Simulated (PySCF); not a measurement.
Gas-phase reaction: HF + 3 CF₂ → C₂HF₃ + CF₄

Energies from PySCF (xtb for GFN2), thermal terms from the rigid-rotor harmonic-oscillator model, ideal gas at 1 bar. † marks an energy on the PBE0/def2-TZVP geometry and frequencies; other levels use their own. MP2 and CCSD(T) freeze the core. 6-31G* has spherical d functions here. All species are closed-shell singlets. B3LYP is the form with VWN-RPA correlation. MP2 isn't extrapolated to the basis-set limit. CCSD(T) isn't extrapolated to the basis-set limit.

```
level               ΔH°(298 K), kJ
------------------  --------------
B3LYP/6-31G*                  -662
B3LYP/def2-TZVP†                 ?
CCSD(T)/def2-SVP†                ?
GFN2-xTB                         ?
MP2/def2-TZVPP†               -612
PBE/def2-SVP                     ?
PBE0/def2-QZVP†               -628
r2SCAN/def2-TZVP†             -634
ωB97M-V/def2-TZVP†            -575
```

Problem. Some entries are withheld; supply them.

Solution. 
- B3LYP/def2-TZVP†, ΔH°(298 K), kJ: -578
- CCSD(T)/def2-SVP†, ΔH°(298 K), kJ: -609
- GFN2-xTB, ΔH°(298 K), kJ: -875
- PBE/def2-SVP, ΔH°(298 K), kJ: -687
